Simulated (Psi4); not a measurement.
**HNCO (SMILES N=C=O), step by step**

Aim: a geometry optimisation (singlet HNCO, SVWN-RPA/pcseg-1), then a single-point energy (doublet CHNO+, USVWN-RPA/pcseg-1), then a structure relaxation (doublet CHNO+, USVWN-RPA/pcseg-1), then the energy (singlet HNCO, SVWN-RPA/pcseg-1) of CHNO. 

The results are computed with Psi4 1.11.

### 1 The system as given

The species is HNCO (4 atoms), meant as a singlet with charge 0. As SMILES, `N=C=O`. Geometry: relaxed at PBE0-D4/def2-TZVP. The run starts from this shape.

Bond lengths: N1–C2 1.208 Å, C2–O3 1.161 Å, N1–H4 1.004 Å. Angles: N1–C2–O3 173.0°, C2–N1–H4 125.4°.

### 2 A structure relaxation at SVWN-RPA/pcseg-1 (density fitting) (run 1)

Contents of run.py:

```python
import psi4

psi4.set_memory('1600 MB')
psi4.set_num_threads(1)
psi4.set_output_file('output.dat', False)

m = psi4.geometry("""
0 1
N      0.505000    -0.390800    -0.422600
C     -0.462300     0.160800     0.046400
O     -1.461800     0.645200     0.383400
H      1.419000    -0.415200    -0.007200
""")

psi4.set_options({
    'basis': 'pcseg-1',
    'reference': 'rks',
})

e_tot = psi4.optimize("svwn")
print(f'total energy {e_tot:.8f} hartree = {e_tot * 27.211386:.5f} eV')
print(m.to_string(dtype='xyz', units='Angstrom'))
```

Run with:

```bash
$ python run.py
```

output.dat:

```text
Psi4 1.11 release

gradient() will perform analytic gradient computation.

   => Loading Basis Set <=

    Name: PCSEG-1
    Role: ORBITAL
    Keyword: BASIS

         ---------------------------------------------------------
                                   SCF
                              RKS Reference
                        1 Threads,   1525 MiB Core
         ---------------------------------------------------------

  ==> Geometry <==

    Molecular point group: c1
    Full point group: C1

    Geometry (in Angstrom), charge = 0, multiplicity = 1:

       Center              X                  Y                   Z               Mass
    ------------   -----------------  -----------------  -----------------  -----------------
         N            0.979989504005    -0.538656024515    -0.440371896068    14.003074004430
         C            0.012689504005     0.012943975485     0.028628103932    12.000000000000
         O           -0.986810495995     0.497343975485     0.365628103932    15.994914619570
         H            1.893989504005    -0.563056024515    -0.024971896068     1.007825032230

  Running in c1 symmetry.

  Rotational constants: A =     29.59982  B =      0.37232  C =      0.36770 [cm^-1]
  Rotational constants: A = 887380.23329  B =  11161.96235  C =  11023.30510 [MHz]
  Nuclear repulsion =   59.480594069378860

  Charge       = 0
  Multiplicity = 1
  Electrons    = 22
  Nalpha       = 11
  Nbeta        = 11

  ==> Algorithm <==

  SCF Algorithm Type is DF.
  DIIS enabled.
  MOM disabled.
  Fractional occupation disabled.
  Guess Type is SAD.
  Energy threshold   = 1.00e-08
  Density threshold  = 1.00e-08
  Integral threshold = 1.00e-12

  ==> Primary Basis <==

  Basis Set: PCSEG-1
    Blend: PCSEG-1
    Number of shells: 21
    Number of basis functions: 47
    Number of Cartesian functions: 50
    Spherical Harmonics?: true
    Max angular momentum: 2

  ==> DFT Potential <==

   => LibXC <=

    Version 7.1.2

   => Composite Functional: SVWN <=

    Slater exchange
    Vosko, Wilk & Nusair (VWN5_RPA)

    Deriv               =              1
    GGA                 =          FALSE
    Meta                =          FALSE

    Exchange Hybrid     =          FALSE
    MP2 Hybrid          =          FALSE

   => Exchange Functionals <=

    1.0000         XC_LDA_X

   => Correlation Functionals <=

    1.0000   XC_LDA_C_VWN_RPA

   => LibXC Density Thresholds  <==

    XC_LDA_C_VWN_RPA:  1.00E-15
    XC_LDA_X:  1.00E-15

   => Molecular Quadrature <=

    Radial Scheme          =       TREUTLER
    Pruning Scheme         =           NONE
    Nuclear Scheme         =       TREUTLER

    Blocking Scheme        =         OCTREE
    BS radius alpha        =              1
    Pruning alpha          =              1
    Radial Points          =             75
    Spherical Points       =            302
    Total Points           =          86863
    Total Blocks           =            718
    Max Points             =            256
    Max Functions          =             47
    Weights Tolerance      =       1.00E-15

   => Loading Basis Set <=

    Name: (PCSEG-1 AUX)
    Role: JKFIT
    Keyword: DF_BASIS_SCF

  ==> Integral Setup <==

  DFHelper Memory: AOs need 0.005 GiB; user supplied 1.091 GiB.
  SCF_SUBTYPE=INCORE selected. In-core MEM_DF algorithm will be used.
  Using in-core AOs.

  ==> MemDFJK: Density-Fitted J/K Matrices <==

    J tasked:                   Yes
    K tasked:                    No
    wK tasked:                   No
    Memory [MiB]:              1117
    Algorithm:                 Core
    Schwarz Cutoff:           1E-12
    Mask sparsity (%):       0.2716
    Fitting Condition:        1E-10

   => Auxiliary Basis Set <=

  Basis Set: (PCSEG-1 AUX)
    Blend: DEF2-UNIVERSAL-JKFIT
    Number of shells: 81
    Number of basis functions: 247
    Number of Cartesian functions: 295
    Spherical Harmonics?: true
    Max angular momentum: 4

  Cached 100.0% of DFT collocation blocks in 0.026 [GiB].

  Minimum eigenvalue in the overlap matrix is 6.8842935450E-03.
  Reciprocal condition number of the overlap matrix is 1.7080662726E-03.
    Using symmetric orthogonalization.

  ==> Pre-Iterations <==

  SCF Guess: Superposition of Atomic Densities via on-the-fly atomic UHF (no occupation information).

   -------------------------
    Irrep   Nso     Nmo
   -------------------------
     A         47      47
   -------------------------
    Total      47      47
   -------------------------

  ==> Iterations <==

                           Total Energy        Delta E     RMS |[F,P]|

   @DF-RKS iter SAD:  -167.42762970551661   -1.67428e+02   0.00000e+00
   @DF-RKS iter   1:  -167.50212327770257   -7.44936e-02   1.68448e-02 ADIIS/DIIS
   @DF-RKS iter   2:  -167.00116620714755    5.00957e-01   2.70749e-02 ADIIS/DIIS
   @DF-RKS iter   3:  -167.67233406829371   -6.71168e-01   9.58755e-03 ADIIS/DIIS
   @DF-RKS iter   4:  -167.75045527499779   -7.81212e-02   4.81362e-03 ADIIS/DIIS
   @DF-RKS iter   5:  -167.76883045521225   -1.83752e-02   1.19466e-03 ADIIS/DIIS
   @DF-RKS iter   6:  -167.77012653226859   -1.29608e-03   1.27846e-04 ADIIS/DIIS
   @DF-RKS iter   7:  -167.77014319378270   -1.66615e-05   1.64428e-05 DIIS
   @DF-RKS iter   8:  -167.77014343946266   -2.45680e-07   4.21489e-06 DIIS
   @DF-RKS iter   9:  -167.77014345668911   -1.72265e-08   2.51625e-07 DIIS
   @DF-RKS iter  10:  -167.77014345675173   -6.26130e-11   3.83153e-08 DIIS
   @DF-RKS iter  11:  -167.77014345675329   -1.56319e-12   5.63883e-09 DIIS
  Energy and wave function converged.

  ==> Post-Iterations <==

[... 31 lines left out ...]
    Nuclear Repulsion Energy =             59.4805940693788600
[... 2 lines left out ...]
    DFT Exchange-Correlation Energy =     -20.3433615541117732
[... 2 lines left out ...]
    Total Energy =                       -167.7701434567532885
[... 16 lines left out ...]
 Dipole Z            :          0.2989350           -0.0203745            0.2785605
[... 122 lines left out ...]
	Measures of convergence in internal coordinates in au.
[... 84 lines left out ...]
    Weights Tolerance      =       1.00E-15
[... 53 lines left out ...]
   @DF-RKS iter   1:  -167.77065252964229   -2.20764e-02   3.48767e-04 ADIIS/DIIS
[... 2 lines left out ...]
   @DF-RKS iter   4:  -167.77079085691955   -7.89366e-05   6.64485e-05 DIIS
[... 2 lines left out ...]
   @DF-RKS iter   7:  -167.77079445158648   -3.32764e-09   1.85438e-07 DIIS
[... 2 lines left out ...]
  Energy and wave function converged.
[... 16 lines left out ...]
    Nuclear Repulsion Energy =             58.9621587275702908
[... 2 lines left out ...]
    DFT Exchange-Correlation Energy =     -20.3186756895295773
[... 2 lines left out ...]
    Total Energy =                       -167.7707944516208443
[... 16 lines left out ...]
 Dipole Z            :          0.2961363           -0.0304860            0.2656503
[... 91 lines left out ...]
	Measures of convergence in internal coordinates in au.
[... 73 lines left out ...]
    Weights Tolerance      =       1.00E-15
[... 22 lines left out ...]
   @DF-RKS iter   1:  -167.77078457886512   -4.92160e-04   1.86549e-04 ADIIS/DIIS
[... 2 lines left out ...]
   @DF-RKS iter   4:  -167.77082146675954   -6.80335e-07   1.45750e-05 DIIS
[... 2 lines left out ...]
   @DF-RKS iter   7:  -167.77082165208779   -3.49587e-11   2.11549e-08 DIIS
[... 8 lines left out ...]
    Final Occupation by Irrep:
[... 10 lines left out ...]
    One-Electron Energy =                -345.4724537403120621
[... 2 lines left out ...]
    Empirical Dispersion Energy =           0.0000000000000000
[... 16 lines left out ...]
 Dipole X            :         -0.9232283            1.8015934            0.8783651
[... 43 lines left out ...]
    Weights Tolerance      =       1.00E-15
[... 54 lines left out ...]
	   Step    Total Energy     Delta E     Max Force     RMS Force      Max Disp      RMS Disp
[... 88 lines left out ...]
                           Total Energy        Delta E     RMS |[F,P]|
[... 3 lines left out ...]
   @DF-RKS iter   2:  -167.77058187215596    2.32798e-04   5.12297e-04 ADIIS/DIIS
[... 2 lines left out ...]
   @DF-RKS iter   5:  -167.77083382222261   -9.40227e-08   8.88295e-07 DIIS
[... 2 lines left out ...]
   @DF-RKS iter   8:  -167.77083382292977   -4.54747e-13   1.49425e-09 DIIS
[... 13 lines left out ...]
  @DF-RKS Final Energy:  -167.77083382292977
[... 5 lines left out ...]
    Two-Electron Energy =                 139.0910308926302150
[... 2 lines left out ...]
    VV10 Nonlocal Energy =                  0.0000000000000000
[... 16 lines left out ...]
 Dipole Y            :          0.4358912           -0.5458514           -0.1099601
[... 90 lines left out ...]
	                                 ==> Convergence Check <==
[... 8 lines left out ...]
	  Convergence Criteria     1.00e-06 *    3.00e-04 *             o    1.20e-03 *             o
[... 88 lines left out ...]
   @DF-RKS iter   0:  -167.77149780494921   -1.67771e+02   1.16241e-04
[... 2 lines left out ...]
   @DF-RKS iter   3:  -167.77083709729493   -1.02668e-05   4.46671e-06 DIIS
[... 2 lines left out ...]
   @DF-RKS iter   6:  -167.77083711896879   -2.43659e-10   4.87221e-08 DIIS
[... 8 lines left out ...]
    Final Occupation by Irrep:
[... 10 lines left out ...]
    One-Electron Energy =                -345.5123984782220532
[... 2 lines left out ...]
    Empirical Dispersion Energy =           0.0000000000000000
[... 16 lines left out ...]
 Dipole X            :         -0.9157162            1.8070850            0.8913689
[... 43 lines left out ...]
    Weights Tolerance      =       1.00E-15
[... 54 lines left out ...]
	   Step    Total Energy     Delta E     Max Force     RMS Force      Max Disp      RMS Disp
[... 88 lines left out ...]
                           Total Energy        Delta E     RMS |[F,P]|
[... 3 lines left out ...]
   @DF-RKS iter   2:  -167.77083768553211    1.65246e-08   8.47189e-06 DIIS
[... 2 lines left out ...]
   @DF-RKS iter   5:  -167.77083774968196   -3.36144e-09   3.06276e-07 DIIS
[... 2 lines left out ...]
  Energy and wave function converged.
[... 16 lines left out ...]
    Virtual:

      12A     -0.055715    13A     -0.006151    14A     -0.003330
      15A      0.103045    16A      0.284037    17A      0.330322
      18A      0.338952    19A      0.419050    20A      0.516981
[... 8 lines of this table left out ...]
      45A      3.031524    46A      3.220768    47A      3.456890

    Final Occupation by Irrep:
              A
    DOCC [    11 ]
    NA   [    11 ]
    NB   [    11 ]

  @DF-RKS Final Energy:  -167.77083774977976

   => Energetics <=

    Nuclear Repulsion Energy =             58.9641547404462472
    One-Electron Energy =                -345.5221410248613552
    Two-Electron Energy =                 139.1067284947291398
    DFT Exchange-Correlation Energy =     -20.3195799600937939
    Empirical Dispersion Energy =           0.0000000000000000
    VV10 Nonlocal Energy =                  0.0000000000000000
    Total Energy =                       -167.7708377497797585

Computation Completed

Properties will be evaluated at   0.000000,   0.000000,   0.000000 [a0]

Properties computed using the SCF density matrix

 Multipole Moments:

 ------------------------------------------------------------------------------------
     Multipole            Electronic (a.u.)      Nuclear  (a.u.)        Total (a.u.)
 ------------------------------------------------------------------------------------

 L = 1.  Multiply by 2.5417464519 to convert [e a0] to [Debye]
 Dipole X            :         -0.9157884            1.8081150            0.8923266
 Dipole Y            :          0.4349196           -0.5488568           -0.1139371
 Dipole Z            :          0.2931673           -0.0434263            0.2497410
 Magnitude           :                                                    0.9335947

 ------------------------------------------------------------------------------------

	total time  =          1 seconds =       0.02 minutes

         ------------------------------------------------------------
                                   SCF GRAD
         ------------------------------------------------------------

  ==> Geometry <==

    Molecular point group: c1
    Full point group: C1

    Geometry (in Angstrom), charge = 0, multiplicity = 1:

       Center              X                  Y                   Z               Mass
    ------------   -----------------  -----------------  -----------------  -----------------
         N            0.994613753136    -0.535675940428    -0.427910877308    14.003074004430
         C            0.015695016436     0.013605587106     0.031316742542    12.000000000000
         O           -1.004575297969     0.495915415406     0.354244980056    15.994914619570
         H            1.936949241493    -0.589667767731    -0.049464378308     1.007825032230

  Nuclear repulsion =   58.964154740446247

   => Molecular Quadrature <=

    Radial Scheme          =       TREUTLER
    Pruning Scheme         =           NONE
    Nuclear Scheme         =       TREUTLER

    Blocking Scheme        =         OCTREE
    BS radius alpha        =              1
    Pruning alpha          =              1
    Radial Points          =             75
    Spherical Points       =            302
    Total Points           =          86891
    Total Blocks           =            717
    Max Points             =            256
    Max Functions          =             47
    Weights Tolerance      =       1.00E-15

  -Total Gradient:
     Atom            X                  Y                   Z
    ------   -----------------  -----------------  -----------------
       1        0.000012609152    -0.000026961612    -0.000034000034
       2       -0.000001842394     0.000040753933     0.000052030432
       3        0.000008603821    -0.000021071516    -0.000022743065
       4       -0.000007654138     0.000000739716    -0.000000774393

	total time  =          0 seconds =       0.00 minutes

    			-----------------------------------------

    			 OPTKING 3.0: for geometry optimizations

    			        with contributions from

    			-----------------------------------------

	                            ===> Fragment 1 <==

	 Z (Atomic Numbers)          Masses                          Geom
	       7.000000            14.003074          1.87954759 -1.01228082 -0.80863436
	       6.000000            12.000000          0.02965928  0.02571083  0.05918007
	       8.000000            15.994915         -1.89837219  0.93714432  0.66942599
	       1.000000             1.007825          3.66030359 -1.11431059 -0.09347413

	 - Coordinate -           - BOHR/RAD -       - ANG/DEG -
	 R(1,2)           =         2.291858           1.212799
	 R(1,4)           =         1.921707           1.016923
	 R(2,3)           =         2.218201           1.173822
	 B(1,2,3)         =         3.013700         172.672319
	 B(2,1,4)         =         2.253749         129.130295
	 D(3,2,1,4)       =        -3.141117        -179.972720

	        --- Internal Coordinate Step in ANG or DEG, aJ/ANG or AJ/DEG ---
	-------------------------------------------------------------------------------
	           Coordinate      Previous         Force          Change          New
	           ----------      --------        ------          ------        ------
	               R(1,2)       1.21280       -0.00017       -0.00003       1.21277
	               R(1,4)       1.01692        0.00007       -0.00000       1.01692
	               R(2,3)       1.17382        0.00016        0.00001       1.17383
	             B(1,2,3)     172.67232        0.00000        0.01552     172.68784
	             B(2,1,4)     129.13030        0.00000        0.02119     129.15149
	           D(3,2,1,4)    -179.97272       -0.00000       -0.00236    -179.97508
	-------------------------------------------------------------------------------

	                                 ==> Convergence Check <==

	Measures of convergence in internal coordinates in au.

	Criteria marked as inactive (o), active & met (*), and active & unmet ( ).

	----------------------------------------------------------------------------------------------
	   Step    Total Energy     Delta E     Max Force     RMS Force      Max Disp      RMS Disp
	----------------------------------------------------------------------------------------------
	  Convergence Criteria     1.00e-06 *    3.00e-04 *             o    1.20e-03 *             o
	----------------------------------------------------------------------------------------------
	     6    -167.77083775   -6.31e-07 *    5.46e-05 *    2.59e-05 o    3.70e-04 *    1.89e-04 o  ~
	----------------------------------------------------------------------------------------------

Next Geometry in Ang
	Fragment 1 (Ang)

	    N   0.9946341888  -0.5356207236  -0.4278069819
	    C   0.0156246572   0.0135814018   0.0312446033
	    O  -1.0046012920   0.4959371710   0.3542669431
	    H   1.9370251591  -0.5897205548  -0.0495180976

    Final optimized geometry and variables:
    Molecular point group: c1
    Full point group: C1

    Geometry (in Angstrom), charge = 0, multiplicity = 1:

    N            0.994613753136    -0.535675940428    -0.427910877308
    C            0.015695016436     0.013605587106     0.031316742542
    O           -1.004575297969     0.495915415406     0.354244980056
    H            1.936949241493    -0.589667767731    -0.049464378308

[set-up sections that repeat, and orbital energies of the middle runs, are left out above]
```

Standard output:

```text
Optimizer: Optimization complete!
total energy -167.77083775 hartree = -4565.27703 eV
4
0 1 CHNO
N                     0.994613753136    -0.535675940428    -0.427910877308
C                     0.015695016436     0.013605587106     0.031316742542
O                    -1.004575297969     0.495915415406     0.354244980056
H                     1.936949241493    -0.589667767731    -0.049464378308
```

Wall time 11 s (1 thread of Intel Xeon Platinum 8259CL at 2.50GHz (Skylake/Cascade Lake), shared host); peak memory 0.26 GiB.

Step by step:

| step | energy from the first frame kept (eV) | largest force (eV/Å) |
| --- | --- | --- |
| 0 | 0.0000 | 1.3294 |
| 1 | -0.0177 | 0.3433 |
| 2 | -0.0185 | 0.0944 |
| 3 | -0.0188 | 0.0539 |
| 4 | -0.0189 | 0.0316 |
| 5 | -0.0189 | 0.0034 |

After the run. Bond lengths: N1–C2 1.213 Å, C2–O3 1.174 Å, N1–H4 1.017 Å. Angles: N1–C2–O3 172.7°, C2–N1–H4 129.1°.

### 3 The doublet cation: a single-point energy at USVWN-RPA/pcseg-1 (density fitting) (run 2)

Contents of calc.in:

```
memory 1600 MB

molecule molecule1 {
  1 2
  N      0.98194705    -0.73287359    -0.77505038
  C     -0.86793987     0.30511896     0.09276477
  O     -2.79597263     1.21655088     0.70301024
  H      2.76270401    -0.83490368    -0.05988920
  units au
  symmetry c1
}

set globals {
  reference uks
}

E, wfn = energy("svwn/pcseg-1", return_wfn=True)
```

Run with:

```bash
$ psi4 -i calc.in -o calc.out -n 1
```

calc.out, cut to the lines that bear on the results:

```text
[...]
  Running in c1 symmetry.
[...]
  Nuclear repulsion =   58.964153107093935
[...]
  Multiplicity = 2
[...]
  Nalpha       = 11
  Nbeta        = 10
[...]
    Number of basis functions: 47
[...]
   @DF-UKS iter   1:  -167.22403498818076    1.76229e-01   9.57900e-03 ADIIS/DIIS
[...]
   @DF-UKS iter   9:  -167.31170693549544   -3.53340e-08   5.91553e-07 DIIS
[...]
   @S^2 Observed:                7.548995705E-01
[...]
    Orbital Energies [Eh]
    ---------------------
    Alpha Occupied:
       1A    -19.051197     2A    -14.296686     3A    -10.280505
       4A     -1.401216     5A     -1.260152     6A     -0.923539
       7A     -0.813055     8A     -0.800474     9A     -0.775684
      10A     -0.673516    11A     -0.659072
    Alpha Virtual:
      12A     -0.379735    13A     -0.357541    14A     -0.277788
      15A     -0.172568    16A      0.029573    17A      0.053033
      18A      0.065923    19A      0.114191    20A      0.218889
      21A      0.281206    22A      0.289920    23A      0.367281
      24A      0.433146    25A      0.541576    26A      0.580631
[...]
  @DF-UKS Final Energy:  -167.31170693549544
   => Energetics <=
    Nuclear Repulsion Energy =             58.9641531070939351
    One-Electron Energy =                -337.7902499191213792
    Two-Electron Energy =                 131.4307158736115753
    DFT Exchange-Correlation Energy =     -19.9163259970795608
    Empirical Dispersion Energy =           0.0000000000000000
    VV10 Nonlocal Energy =                  0.0000000000000000
    Total Energy =                       -167.3117069354954367
[...]
 Multipole Moments:
 ------------------------------------------------------------------------------------
     Multipole            Electronic (a.u.)      Nuclear  (a.u.)        Total (a.u.)
 ------------------------------------------------------------------------------------
 L = 1.  Multiply by 2.5417464519 to convert [e a0] to [Debye]
 Dipole X            :         -0.4914632            1.8081152            1.3166520
 Dipole Y            :          0.2453892           -0.5488569           -0.3034677
 Dipole Z            :          0.1779908           -0.0434260            0.1345648
 Magnitude           :                                                    1.3578559
[...]
```

Run time: 3.9 s. Hardware: 1 thread of Intel Xeon Platinum 8259CL at 2.50GHz (Skylake/Cascade Lake), shared host; peak memory 0.22 GiB.

(Part 1 of 2 ends here.)
